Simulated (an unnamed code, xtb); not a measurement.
# Relative energy of two isomers of C2HClN2S

Structure a: `Clc1ncsn1`, a singlet. Structure b: `Clc1ncns1`, a singlet. Both are isolated molecules in the gas phase, relaxed with B3LYP/def2-SVP.

a (Å):

```xyz
7

C    -1.9829    1.5305    0.9289
C    -1.0835   -0.0769   -0.2038
Cl   -3.1778    2.7381    1.2211
N    -2.0849    0.7555   -0.1936
N    -0.9952    1.3595    1.7685
S    -0.0454    0.1204    1.1715
H    -0.9104   -0.8190   -0.9875
```

b (Å):

```yaml
atoms:
  - { symbol: C, position_ang: [-2.3002, 1.2504, 0.9804] }
  - { symbol: C, position_ang: [-0.7611, 0.0449, 0.0561] }
  - { symbol: Cl, position_ang: [-3.7626, 1.7158, 1.7481] }
  - { symbol: N, position_ang: [-1.9987, 0.0362, 0.6404] }
  - { symbol: N, position_ang: [-0.1010, 1.1704, -0.0733] }
  - { symbol: S, position_ang: [-1.0446, 2.3929, 0.5718] }
  - { symbol: H, position_ang: [-0.3219, -0.8897, -0.3036] }
```

Runs give these differences E(b) − E(a): GFN2-xTB +1.53 kcal/mol; HF/STO-3G +0.88 kcal/mol (at GFN2-xTB geometries); r2SCAN-D4/def2-SVP −0.01 kcal/mol (at GFN2-xTB geometries).

Task: Estimate E(b) − E(a) at the level CCSD(T)/def2-SVP + ΔMP2/def2-TZVPP.

Result: Too close to call at this level: CCSD(T)/def2-SVP + ΔMP2/def2-TZVPP gives E(b) − E(a) = +0.58 kcal/mol.

The same difference at several levels:

```tsv
level	geometry	E(b) − E(a) (kcal/mol)	departure from the last row (kcal/mol)	job, with rough time for the two
GFN2-xTB	GFN2-xTB	+1.53	+0.95	optimisation
HF/STO-3G	GFN2-xTB	+0.88	+0.29	single point, 0.32 s
r2SCAN-D4/def2-SVP	GFN2-xTB	−0.01	−0.59	single point, 3.5 s
B3LYP/def2-SVP	B3LYP/def2-SVP	+0.12	−0.46	optimisation, 22 s
HF/def2-SVP	B3LYP/def2-SVP	+0.89	+0.31	part of the CCSD(T) run
MP2/def2-SVP	B3LYP/def2-SVP	+0.32	−0.26	part of the CCSD(T) run
CCSD(T)/def2-SVP	B3LYP/def2-SVP	+0.34	−0.24	single point
CCSD(T)/def2-SVP + ΔMP2/def2-TZVPP	B3LYP/def2-SVP	+0.58		single point, 20 s
```

As drawn, both hold the same kinds of bond in the same numbers.

The largest departure from CCSD(T)/def2-SVP + ΔMP2/def2-TZVPP is that of GFN2-xTB, 0.95 kcal/mol. The last row adds to CCSD(T) the change of the MP2 difference between the two basis sets, here +0.24 kcal/mol.

With harmonic frequencies from B3LYP/def2-SVP (ideal gas, rigid rotor, one conformer each, 298.15 K, 1 atm): the zero-point term adds +0.17 kcal/mol; ΔH is +0.77 and ΔG +0.71 kcal/mol.

The correlated steps freeze 14 core orbitals. Run with the unnamed code, xtb 6.7.1; the last row on 2 threads of Intel(R) Xeon(R) Platinum 8488C (Sapphire Rapids) on a shared host.
